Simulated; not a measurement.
## Hf3As: from a trial structure to a relaxed crystal

Level of theory: DFT PBE, scalar-relativistic, plane waves, PAW.

Hf3As was placed on the Li3N structure type (P6/mmm, No. 191), with As in place of N, Hf in place of Li, at a guessed volume.

Input of the last, converged step (default PAW datasets):

```yaml
crystal:
  lattice:
    - [4.8291280273, 0.0, 0.0]
    - [-2.4145640137, 4.1821475498, 0.0]
    - [0.0, 0.0, 4.9665215456]
  atoms:
    - { symbol: Hf, position: [0.0, 0.0, 0.5] }
    - { symbol: Hf, position: [0.3333333333, 0.6666666667, 0.0] }
    - { symbol: Hf, position: [0.6666666667, 0.3333333333, 0.0] }
    - { symbol: As, position: [0.0, 0.0, 0.0] }
basis:
  ecutwfc: 420
kpoints:
  mp_grid: { grid: [12, 12, 10] }
hamiltonian:
  xc: pbe
scf:
  occupations: { method: gaussian, width: 0.1 }
output:
  forces: true
  stress: true
  eigenvalues: true
relax:
  adjacent_minimum: "off"
  f_tol: 0.01
  max_steps: 80
  cell: { stress_tol: 0.05 }
```

Launched as:

```bash
dft run input.yaml --threads 1 --pin off --max-ram 2560MiB --backend cpu --events-out ev --progress --plain --runs-dir out
```

It took 2.6 min on 1 thread of Arm Neoverse V2, with other jobs on the host, peak memory 0.7 GiB.

The program printed at the end:

```
SCF converged after 5 iterations
Free energy (F): -52018.320600 eV
Harris-Foulkes:  -52018.320600 eV  (|F-HF|=8.73e-11)
Internal energy: -52018.300074 eV  (E = F + TS)
E sigma→0 (E₀):  -52018.310337 eV
Entropy (-TS):   -0.020526 eV (-5.131 meV/atom)
Fermi energy:    15.245266 eV
--- Per-component energies (eV) ---
  E_band       = -455.898459
  E_kinetic    = 1375.682157
  E_local      = -20363.750357  (includes V_loc(G=0)·N_el)
  E_nonlocal   = -4404.213546
  E_hartree    = 9654.129075
  E_xc         = -977.530756
  E_vxc        = -875.785328  (∫ρ·V_xc dr)
  E_paw        = -22616.774596  (= ΣΔE_a)
  E_vpaw       = 4503.910545  (= ΣTr[D̂ρ^β])
  E_aug_tail   = 0.000005  (compensation charges beyond the density's cutoff)
  E_ewald      = -14685.842055
  E_smearing   = -0.020526  (= −TS)
  E_closure    =  0.000000  (closes the sum)
  Σ components = -52018.320600   (vs F -52018.320600, Δ=0.00e0)
--- Forces (eV/Å), atoms counted from 1 ---
  atom   1  Hf     0.00000000     0.00000000     0.00000000
  atom   2  Hf     0.00000000     0.00000000     0.00000000
  atom   3  Hf     0.00000000     0.00000000     0.00000000
  atom   4  As     0.00000000     0.00000000     0.00000000
  max |Σ_I F_I| component: 1.85e-17 eV/Å
--- Stress (GPa, compression-positive) ---
        0.000457       0.000000       0.000000
        0.000000       0.000457       0.000000
        0.000000       0.000000       0.001150
  P = ⅓ Tr σ = 0.0007 GPa (0.007 kbar)
--- Relaxed structure (3 steps of the walk, 3 accepted, 1 SCFs on fresh bases) ---
  F+E_penalty+E_count = -52018.32060024 eV   max|allowed force component| = 2.313e-17 eV/Å   (the final SCF, on the basis selected at the relaxed cell)
  cell:  # Å, volume = 100.3371 Å³
    - [4.830831, 0.000000, 0.000000]
    - [-2.415415, 4.183622, 0.000000]
    - [0.000000, 0.000000, 4.964635]
  atoms:
    - { symbol: Hf, position: [0.000000, 0.000000, 0.500000] }
    - { symbol: Hf, position: [0.333333, 0.666667, 0.000000] }
    - { symbol: Hf, position: [0.666667, 0.333333, 0.000000] }
    - { symbol: As, position: [0.000000, 0.000000, 0.000000] }
```

Absolute energies hang on the potentials; compare differences alone.

The result has space group P6/mmm (No. 191). Hf on Wyckoff site b (1 atom of the primitive cell) has 2 As at 2.48 Å; around Hf on Wyckoff site c (2 atoms of the primitive cell) lie 3 As at 2.79 Å and 3 Hf at 2.79 Å; around As lie 2 Hf at 2.48 Å and 6 Hf at 2.79 Å.

Against the elements it lies at 0.48 eV/atom. Formation energies are uncorrected and refer to the elements' standard structures at the same level.

The k mesh leaves about 4 meV/atom of noise in metals. Spin–orbit coupling is left out.

Symmetry constrained the relaxation, so the result can be a saddle point.